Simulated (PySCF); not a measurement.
Gas-phase reaction: 2 CH₂F + 2 CHF ⇌ C₄H₆ (cyclic) + 4 F

Energies from PySCF, thermal terms from the rigid-rotor harmonic-oscillator model, ideal gas at 1 bar. † marks an energy on the PBE0/def2-TZVP geometry and frequencies; other levels use their own. Open shells (unrestricted): CH₂F (multiplicity 2), F (multiplicity 2); the rest are closed-shell singlets. Spin-orbit splitting is ignored; it lowers the true energy and changes the entropy of F. CH₂F, CHF: computed as isolated molecules; such fragments, hydroxides, amides, oligomers or adducts are transient or little studied in the gas.

PBE/def2-SVP gives ΔH°(298 K) = 325 kJ.

Q: What do PBE/def2-TZVP†, ωB97M-V/def2-TZVP†, HF/def2-TZVP† give?

A: PBE/def2-TZVP†: 318 kJ; ωB97M-V/def2-TZVP†: 259 kJ; HF/def2-TZVP†: -51 kJ. For scale, ΔH°(298 K) is 325 kJ at this level, 259 kJ at ωB97M-V/def2-TZVP†, and runs from -94 to 446 kJ over the 20 levels computed († marks an energy on the PBE0/def2-TZVP geometry).
